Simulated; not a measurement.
Geometry (Å), basis def2-TZVP:
```xyz
8

S     -0.00296     0.27298     1.84126
C     -0.00436     1.61220     0.65970
C     -0.00196    -0.98254     0.64281
C     -0.00468     0.97795    -0.56629
C     -0.00309    -0.44084    -0.60047
H     -0.00059    -2.01661     0.94667
H     -0.00569     1.55688    -1.49128
H     -0.00301    -1.03702    -1.51173
```

Output of a run of the program:

```
WARN dft: RAYON_NUM_THREADS=4 ignored (pool sized by the plan → 4); use --threads N
Functional definition: B3LYP
integrals: 0.09 GiB planned
1123 factors; their error is unknown
mean field: 0.88 GiB planned
mean field evaluation 1: about -15025.2498 eV, gradient 5.7e1 eV
mean field evaluation 2: about -15001.3537 eV, gradient 1.1e2 eV
mean field evaluation 4: about -15032.9003 eV, gradient 1.4e1 eV
mean field evaluation 8: about -15033.4092 eV, gradient 1.7e-1 eV
mean field evaluation 16: about -15033.4196 eV, gradient 6.5e-4 eV
mean field -15033.41961689 eV, -552.4679809030 hartree, gradient 4.0e-5 eV, S^2 0.000000; 0 other end points of the search recorded, 0 dependent functions left out
the calculation of the forces begins
reference -15033.41984961 eV, -552.4679894551 hartree; 22, 22 occupied and 157, 157 virtual orbitals, 1123 factors
relax step   1: F+E_penalty+E_count = -15033.80047992 eV  Δ(F+E_penalty+E_count) = +0.000e0 eV  max|allowed force component| = 7.926e-1 eV/Å  Δτ_max = 0.0000 Å  (30 SCF iters, accepted)
these checks for a lower state are left out or cut short: starts, cluster_reference, orbital_swaps, neighbouring_geometries, increment
integrals: 0.09 GiB planned
1123 factors; their error is unknown
mean field: 0.88 GiB planned
mean field -15033.44914675 eV, -552.4690661054 hartree, gradient 2.1e-5 eV, S^2 0.000000; 0 other end points of the search recorded, 0 dependent functions left out
the calculation of the forces begins
reference -15033.44938019 eV, -552.4690746840 hartree; 22, 22 occupied and 157, 157 virtual orbitals, 1123 factors
relax step   2: F+E_penalty+E_count = -15033.82903696 eV  Δ(F+E_penalty+E_count) = -2.856e-2 eV  max|allowed force component| = 4.148e-1 eV/Å  Δτ_max = 0.0239 Å  (34 SCF iters, accepted)
these checks for a lower state are left out or cut short: starts, cluster_reference, orbital_swaps, neighbouring_geometries, increment
integrals: 0.09 GiB planned
1123 factors; their error is unknown
mean field: 0.88 GiB planned
mean field evaluation 32: about -15033.4583 eV, gradient 2.0e-5 eV
mean field -15033.45830052 eV, -552.4694025002 hartree, gradient 2.0e-5 eV, S^2 0.000000; 0 other end points of the search recorded, 0 dependent functions left out
the calculation of the forces begins
reference -15033.45853397 eV, -552.4694110792 hartree; 22, 22 occupied and 157, 157 virtual orbitals, 1123 factors
relax step   3: F+E_penalty+E_count = -15033.83814352 eV  Δ(F+E_penalty+E_count) = -9.107e-3 eV  max|allowed force component| = 2.612e-1 eV/Å  Δτ_max = 0.0123 Å  (34 SCF iters, accepted)
these checks for a lower state are left out or cut short: starts, cluster_reference, orbital_swaps, neighbouring_geometries, increment
integrals: 0.09 GiB planned
1123 factors; their error is unknown
mean field: 0.88 GiB planned
mean field -15033.45882762 eV, -552.4694218707 hartree, gradient 2.1e-5 eV, S^2 0.000000; 0 other end points of the search recorded, 0 dependent functions left out
the calculation of the forces begins
reference -15033.45906100 eV, -552.4694304474 hartree; 22, 22 occupied and 157, 157 virtual orbitals, 1123 factors
relax step   4: F+E_penalty+E_count = -15033.83857915 eV  Δ(F+E_penalty+E_count) = -4.356e-4 eV  max|allowed force component| = 2.363e-1 eV/Å  Δτ_max = 0.0051 Å  (35 SCF iters, accepted)
these checks for a lower state are left out or cut short: starts, cluster_reference, orbital_swaps, neighbouring_geometries, increment
integrals: 0.09 GiB planned
1123 factors; their error is unknown
mean field: 0.88 GiB planned
mean field -15033.45820222 eV, -552.4693988876 hartree, gradient 2.1e-5 eV, S^2 0.000000; 0 other end points of the search recorded, 0 dependent functions left out
the calculation of the forces begins
reference -15033.45843536 eV, -552.4694074553 hartree; 22, 22 occupied and 157, 157 virtual orbitals, 1123 factors
relax step   5: F+E_penalty+E_count = -15033.83798481 eV  Δ(F+E_penalty+E_count) = +5.943e-4 eV  max|allowed force component| = 1.741e-1 eV/Å  Δτ_max = 0.0222 Å  (32 SCF iters, rejected (line search))
these checks for a lower state are left out or cut short: starts, cluster_reference, orbital_swaps, neighbouring_geometries, increment
integrals: 0.09 GiB planned
1123 factors; their error is unknown
mean field: 0.88 GiB planned
mean field -15033.46153434 eV, -552.4695213409 hartree, gradient 2.1e-5 eV, S^2 0.000000; 0 other end points of the search recorded, 0 dependent functions left out
the calculation of the forces begins
reference -15033.46176747 eV, -552.4695299080 hartree; 22, 22 occupied and 157, 157 virtual orbitals, 1123 factors
relax step   6: F+E_penalty+E_count = -15033.84140738 eV  Δ(F+E_penalty+E_count) = -2.828e-3 eV  max|allowed force component| = 1.243e-2 eV/Å  Δτ_max = 0.0109 Å  (35 SCF iters, accepted)
these checks for a lower state are left out or cut short: starts, cluster_reference, orbital_swaps, neighbouring_geometries, increment
integrals: 0.09 GiB planned
1123 factors; their error is unknown
mean field: 0.88 GiB planned
mean field -15033.46156688 eV, -552.4695225367 hartree, gradient 2.1e-5 eV, S^2 0.000000; 0 other end points of the search recorded, 0 dependent functions left out
the calculation of the forces begins
reference -15033.46180000 eV, -552.4695311036 hartree; 22, 22 occupied and 157, 157 virtual orbitals, 1123 factors
relax step   7: F+E_penalty+E_count = -15033.84141880 eV  Δ(F+E_penalty+E_count) = -1.142e-5 eV  max|allowed force component| = 3.526e-3 eV/Å  Δτ_max = 0.0006 Å  (35 SCF iters, accepted)
these checks for a lower state are left out or cut short: starts, cluster_reference, orbital_swaps, neighbouring_geometries, increment
integrals: 0.09 GiB planned
1123 factors; their error is unknown
mean field: 0.88 GiB planned
mean field evaluation 64: about -15033.4612 eV, gradient 4.7e-1 eV
mean field -15033.46156912 eV, -552.4695226188 hartree, gradient 2.1e-5 eV, S^2 0.000000; 0 other end points of the search recorded, 0 dependent functions left out
the calculation of the forces begins
reference -15033.46180224 eV, -552.4695311857 hartree; 22, 22 occupied and 157, 157 virtual orbitals, 1123 factors
relax step   8: F+E_penalty+E_count = -15033.84142026 eV  Δ(F+E_penalty+E_count) = -1.458e-6 eV  max|allowed force component| = 7.420e-4 eV/Å  Δτ_max = 0.0005 Å  (35 SCF iters, accepted)
integrals: 0.09 GiB planned
1123 factors; their error is unknown
mean field: 0.88 GiB planned
mean field -15033.46156912 eV, -552.4695226188 hartree, gradient 2.1e-5 eV, S^2 0.000000; 1 other end points of the search recorded, 0 dependent functions left out
the calculation of the forces begins
reference -15033.46180224 eV, -552.4695311857 hartree; 22, 22 occupied and 157, 157 virtual orbitals, 1123 factors
Total energy: -15033.84165337 eV, -552.4834904576 hartree
Atom 0 at    -0.002738     0.305021     1.819529 Å, force     0.000018     0.000051    -0.000165 eV/Å
Atom 1 at    -0.004661     1.617536     0.673358 Å, force    -0.000071     0.000250     0.000417 eV/Å
Atom 2 at    -0.001926    -0.996904     0.661603 Å, force    -0.000007    -0.000349    -0.000118 eV/Å
Atom 3 at    -0.004605     0.988542    -0.568027 Å, force     0.000032    -0.000742    -0.000194 eV/Å
Atom 4 at    -0.003101    -0.444365    -0.591253 Å, force    -0.000068     0.000197     0.000742 eV/Å
Atom 5 at    -0.000732    -2.046329     0.922928 Å, force     0.000058     0.000372    -0.000110 eV/Å
Atom 6 at    -0.005683     1.558864    -1.496032 Å, force     0.000076     0.000338    -0.000266 eV/Å
Atom 7 at    -0.002900    -1.039377    -1.501439 Å, force    -0.000038    -0.000116    -0.000304 eV/Å
Dipole moment:     0.000806    -0.835825    -0.123622 e Å
```

Task: Write an input that produces this run.

Result: This is not unique; one that fits is 
Input:
```yaml
crystal:
  periodic: [false, false, false]
  atoms:
    - {symbol: S, position_ang: [-0.00295831, 0.27297512, 1.84125514]}
    - {symbol: C, position_ang: [-0.00436497, 1.61219769, 0.65970298]}
    - {symbol: C, position_ang: [-0.00196189, -0.98253980, 0.64280798]}
    - {symbol: C, position_ang: [-0.00468221, 0.97795306, -0.56629425]}
    - {symbol: C, position_ang: [-0.00308756, -0.44084047, -0.60046636]}
    - {symbol: H, position_ang: [-0.00059392, -2.01661459, 0.94667324]}
    - {symbol: H, position_ang: [-0.00568809, 1.55687621, -1.49128417]}
    - {symbol: H, position_ang: [-0.00300887, -1.03701974, -1.51172828]}
basis:
  gaussian:
    orbitals: def2-TZVP
hamiltonian:
  xc: b3lyp
  dispersion: d3bj
total_charge: -1
relax: {f_tol: 0.002, max_steps: 150}
```
